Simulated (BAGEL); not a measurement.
# [C3HN2]− (SMILES N#C[CH-]C#N) at PBE0/cc-pVDZ (density fitting with qzvpp-jkfit)

Aim: the energy change on altering one bond length of [C3HN2]− at PBE0/cc-pVDZ (density fitting with qzvpp-jkfit), from 2 runs. 

The calculation is run with BAGEL 1.2.2.

### 1 The structure to begin with

[C3HN2]−: 6 atoms, total charge -1, spin state singlet. As SMILES, `N#C[CH-]C#N`. The coordinates come from a GFN2-xTB relaxation.

Bond lengths: N1–C2 1.167 Å, C2–C3 1.365 Å, C3–C4 1.366 Å, C4–N5 1.167 Å, C3–H6 1.086 Å. Angles: N1–C2–C3 178.4°, C2–C3–C4 122.9°, C3–C4–N5 178.4°, C2–C3–H6 118.6°, C4–C3–H6 118.5°.

### 2 A single-point energy at PBE0/cc-pVDZ (density fitting with qzvpp-jkfit)

The input, input.json:

```json
{ "bagel": [

{
  "title": "molecule",
  "basis": "cc-pvdz.json",
  "df_basis": "qzvpp-jkfit",
  "angstrom": "true",
  "geometry": [
    { "atom": "N", "xyz": [       0.976030,      -2.118080,       0.375780 ] },
    { "atom": "C", "xyz": [       0.469190,      -1.067360,       0.359240 ] },
    { "atom": "C", "xyz": [      -0.129740,       0.159560,       0.377720 ] },
    { "atom": "C", "xyz": [      -0.334190,       0.902640,      -0.749590 ] },
    { "atom": "N", "xyz": [      -0.521970,       1.560920,      -1.694320 ] },
    { "atom": "H", "xyz": [      -0.459320,       0.562320,       1.331180 ] }
  ]
},

{
  "title": "ks",
  "xc_func": "pbe0",
  "charge": -1
},

{
  "title": "print",
  "file": "orbitals.molden",
  "orbitals": "true"
}

]}
```

The basis set cc-pVDZ is read from a file made from the Basis Set Exchange's data (not shown).

The run is started by

```
$ BAGEL_NUM_THREADS=1 BAGEL input.json > input.out
```

What it wrote:

```text
* using 1 threads per process

  ===============================================================
  ===============================================================

  *** Geometry ***

  { "atom" : "N", "xyz" : [      1.844429,     -4.002591,      0.710121 ] },
  { "atom" : "C", "xyz" : [      0.886641,     -2.017018,      0.678865 ] },
  { "atom" : "C", "xyz" : [     -0.245173,      0.301525,      0.713787 ] },
  { "atom" : "C", "xyz" : [     -0.631528,      1.705742,     -1.416520 ] },
  { "atom" : "N", "xyz" : [     -0.986380,      2.949711,     -3.201801 ] },
  { "atom" : "H", "xyz" : [     -0.867989,      1.062631,      2.515566 ] },

  Number of auxiliary basis functions:      397

  Since a DF basis is specified, we compute 2- and 3-index integrals:
    o Being stored without compression. Storage requirement is 0.018 GB

  Number of basis functions:       75
  Number of electrons      :       33

    * METHOD: MOLECULE                             0.24

  *** Kohn-Sham DFT ***

    * Removing 10208 points whose weight is below 1.00e-10
    * Grid points: 79228

  === Nuclear Repulsion ===
   118.3167406064

       - DIIS with orbital gradients will be used.

  === KS iteration (pbe0 / cc-pvdz.json) ===
      0       -195.25312026          0.13464863           0.30
      1       -192.36296175          0.17425140           0.29
      2       -180.95282447          0.19765590           0.29
      3       -220.13929964          0.09524334           0.29
      4       -210.53723798          0.10652712           0.29
      5       -218.35844224          0.09253585           0.29
      6       -223.69625364          0.02844254           0.29
      7       -223.84058452          0.02575755           0.29
      8       -224.02047249          0.01856572           0.29
      9       -224.07465948          0.01413333           0.29
     10       -224.17177834          0.00257972           0.29
     11       -224.17438756          0.00124637           0.29
     12       -224.17496149          0.00047463           0.30
     13       -224.17503464          0.00013707           0.29
     14       -224.17504190          0.00004950           0.29
     15       -224.17504223          0.00004491           0.29
     16       -224.17504291          0.00000681           0.29
     17       -224.17504291          0.00000526           0.29
     18       -224.17504293          0.00000135           0.29
     19       -224.17504293          0.00000076           0.29
     20       -224.17504293          0.00000023           0.29
     21       -224.17504293          0.00000007           0.29
     22       -224.17504293          0.00000010           0.29
     23       -224.17504293          0.00000001           0.29
     24       -224.17504293          0.00000001           0.30
    * SCF iteration converged.

    * Permanent dipole moment:
           (    0.246519,    -0.302247,    -0.715037) a.u.

    * METHOD: KS                                   7.92

    * METHOD: PRINT                                0.02

  ===============================================================
```

Run time: 8.4 s. Hardware: 1 thread of Arm Neoverse N1, shared host; peak memory 0.29 GiB.

### 3 The distorted shape at the same level

The input, input.json:

```json
{ "bagel" : [

{
  "title" : "molecule",
  "basis" : "cc-pvdz.json",
  "df_basis" : "qzvpp-jkfit",
  "angstrom" : true,
  "geometry" : [
    { "atom" : "N", "xyz" : [       1.275477,      -2.731503,       0.366541 ] },
    { "atom" : "C", "xyz" : [       0.768637,      -1.680783,       0.350001 ] },
    { "atom" : "C", "xyz" : [      -0.129740,       0.159560,       0.377720 ] },
    { "atom" : "C", "xyz" : [      -0.334190,       0.902640,      -0.749590 ] },
    { "atom" : "N", "xyz" : [      -0.521970,       1.560920,      -1.694320 ] },
    { "atom" : "H", "xyz" : [      -0.459320,       0.562320,       1.331180 ] }
  ]
},

{
  "title" : "ks",
  "xc_func" : "pbe0",
  "charge" : -1
},

{
  "title" : "print",
  "file" : "orbitals.molden",
  "orbitals" : true
}

]}
```

The basis set cc-pVDZ is read from a file made from the Basis Set Exchange's data (not shown).

The run is started by

```
$ BAGEL_NUM_THREADS=1 BAGEL input.json > input.out
```

What it wrote:

```text
* using 1 threads per process

  ===============================================================
  ===============================================================

  *** Geometry ***

  { "atom" : "N", "xyz" : [      2.410302,     -5.161793,      0.692662 ] },
  { "atom" : "C", "xyz" : [      1.452513,     -3.176220,      0.661406 ] },
  { "atom" : "C", "xyz" : [     -0.245173,      0.301525,      0.713787 ] },
  { "atom" : "C", "xyz" : [     -0.631528,      1.705742,     -1.416520 ] },
  { "atom" : "N", "xyz" : [     -0.986380,      2.949711,     -3.201801 ] },
  { "atom" : "H", "xyz" : [     -0.867989,      1.062631,      2.515566 ] },

  Number of auxiliary basis functions:      397

  Since a DF basis is specified, we compute 2- and 3-index integrals:
    o Being stored without compression. Storage requirement is 0.018 GB

  Number of basis functions:       75
  Number of electrons      :       33

    * METHOD: MOLECULE                             0.23

  *** Kohn-Sham DFT ***

    * Removing 9349 points whose weight is below 1.00e-10
    * Grid points: 80087

  === Nuclear Repulsion ===
   107.0449229856

       - DIIS with orbital gradients will be used.

  === KS iteration (pbe0 / cc-pvdz.json) ===
      0       -197.00849490          0.11639002           0.31
      1       -183.54763574          0.10562035           0.30
      2       -144.06059076          0.19421532           0.30
      3       -180.34556119          0.12330193           0.30
      4       -217.18702561          0.10083943           0.30
      5       -220.66625289          0.04980022           0.30
      6       -223.24123231          0.03809687           0.30
      7       -222.14403963          0.06355649           0.30
      8       -223.98280896          0.01359723           0.30
      9       -223.88546353          0.01892460           0.30
     10       -224.05598165          0.00347742           0.30
     11       -224.05959601          0.00245250           0.30
     12       -224.06203602          0.00046634           0.30
     13       -224.06213319          0.00009550           0.30
     14       -224.06213709          0.00001213           0.30
     15       -224.06213716          0.00000389           0.30
     16       -224.06213717          0.00000154           0.30
     17       -224.06213717          0.00000077           0.30
     18       -224.06213717          0.00000028           0.30
     19       -224.06213717          0.00000014           0.29
     20       -224.06213717          0.00000009           0.30
     21       -224.06213717          0.00000003           0.30
     22       -224.06213717          0.00000001           0.30
    * SCF iteration converged.

    * Permanent dipole moment:
           (    0.121168,    -0.046390,    -0.705133) a.u.

    * METHOD: KS                                   7.42

    * METHOD: PRINT                                0.02

  ===============================================================
```

Run time: 8.1 s. Hardware: 1 thread of Arm Neoverse N1, shared host; peak memory 0.29 GiB.

### 4 What came out

At PBE0/cc-pVDZ (density fitting with qzvpp-jkfit):

```
                                                              quantity          value
                                             first shape: total energy  -224.17504 Eh
                                              first shape: HOMO energy       -0.24 eV
                                              first shape: LUMO energy        5.84 eV
    first shape: HOMO–LUMO gap (to an unbound level, set by the basis)        6.08 eV
                                         distorted shape: total energy  -224.06214 Eh
                                          distorted shape: HOMO energy       -0.32 eV
                                          distorted shape: LUMO energy        3.33 eV
distorted shape: HOMO–LUMO gap (to an unbound level, set by the basis)        3.65 eV
     energy change with the C2–C3 bond stretched from 1.365 to 2.048 Å       3.072 eV
```

What this shows: With the C2–C3 bond stretched from 1.365 to 2.048 Å the energy rises by 3.07 eV (71 kcal/mol). The first shape isn't relaxed at this level, so the change isn't measured from a minimum.
